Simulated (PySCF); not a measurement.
**OH (SMILES [OH]): UB3LYP/6-31G**

Aim: the vertical doublet–quartet gap of OH at UB3LYP/6-31G, from 2 runs. The job is set up through a Python script.

Program for the calculation: PySCF 2.14.0.

9 further runs of the same task are left out: 9 set aside as unsound or not needed.

### 1 The molecule

OH has 2 atoms, charge 0, and is taken as a doublet. As SMILES, `[OH]`. Geometry: relaxed at GFN2-xTB.

Bond lengths: O1–H2 0.963 Å.

### 2 A single-point energy at UB3LYP/6-31G

Contents of calc.py:

```python
from pyscf import gto, dft

mol = gto.M(
    atom=[
    ('O', (0.411770, -0.131830, 0.212430)),
    ('H', (-0.411770, 0.131830, -0.212430)),
],
    basis='6-31g',
    max_memory=1860,
    verbose=3,
    spin=1,
)

myscf = dft.UKS(mol, xc='b3lyp')
myscf.grids.level = 5
myscf.conv_tol = 1e-10
myscf.kernel()
if not myscf.converged:
    myscf = myscf.newton().run(myscf.mo_coeff, myscf.mo_occ)

e_tot = myscf.e_tot
print(f'total energy: {e_tot:.8f} hartree')
```

Launch:

```sh
$ OMP_NUM_THREADS=1 python calc.py
```

Output:

```text
converged SCF energy = -75.7076171433435  <S^2> = 0.75122668  2S+1 = 2.0012263
total energy: -75.70761714 hartree
```

It took 1.6 s on 1 thread of Intel Xeon Platinum 8375C at 2.90GHz (Ice Lake), shared host; peak memory 0.16 GiB.

### 3 The quartet

Contents of input.py:

```python
from pyscf import gto, dft

molecule = gto.M(
    atom='O 0.411770 -0.131830 0.212430; H -0.411770 0.131830 -0.212430',
    max_memory=1860,
    basis='6-31g',
    verbose=3,
    charge=0,
    spin=3,
)

calc0 = dft.UKS(molecule)
calc0.xc = 'b3lyp'
calc0.conv_tol = 1e-10
calc0.grids.level = 5
calc0.kernel()
if not calc0.converged:
    calc0 = calc0.newton().run(calc0.mo_coeff, calc0.mo_occ)

etot = calc0.e_tot
print(f'total energy: {etot:.8f} hartree')
```

Launch:

```sh
$ OMP_NUM_THREADS=1 python input.py
```

Output:

```text
WARN: HOMO 0.059939549589157 >= LUMO -0.389957486945388

WARN: HOMO -0.04704657956189 >= LUMO -0.361304992390868

WARN: HOMO -0.0359235807992464 >= LUMO -0.292628704128619

WARN: HOMO -0.0367388745459112 >= LUMO -0.290754008763724

WARN: HOMO -0.0365503301016128 >= LUMO -0.290816278678534

WARN: HOMO -0.0365629039118589 >= LUMO -0.290858597849274

WARN: HOMO -0.0365585463381501 >= LUMO -0.290857478440181

WARN: HOMO -0.0365593213848316 >= LUMO -0.290858049168823

converged SCF energy = -75.4005583973596  <S^2> = 3.7516393  2S+1 = 4.0008195
total energy: -75.40055840 hartree
```

It took 1.4 s on 1 thread of Intel Xeon Platinum 8375C at 2.90GHz (Ice Lake), shared host; peak memory 0.16 GiB.

### 4 Summary of results

Level: UB3LYP/6-31G.

| quantity | value |
| --- | --- |
| doublet: total energy | -75.70762 Eh |
| doublet: dipole moment | 1.99 D |
| doublet: HOMO energy (highest over α and β) | -8.21 eV |
| doublet: LUMO energy (lowest over α and β) | -4.27 eV |
| doublet: ⟨S²⟩ | 0.751 |
| quartet: total energy | -75.40056 Eh |
| quartet: dipole moment | 2.48 D |
| quartet: HOMO energy (highest over α and β) | -0.99 eV |
| quartet: ⟨S²⟩ | 3.752 |
| vertical energy of the quartet above the doublet | 8.355 eV |

**Reading.** At this shape the quartet lies 8.36 eV (193 kcal/mol) above the doublet.
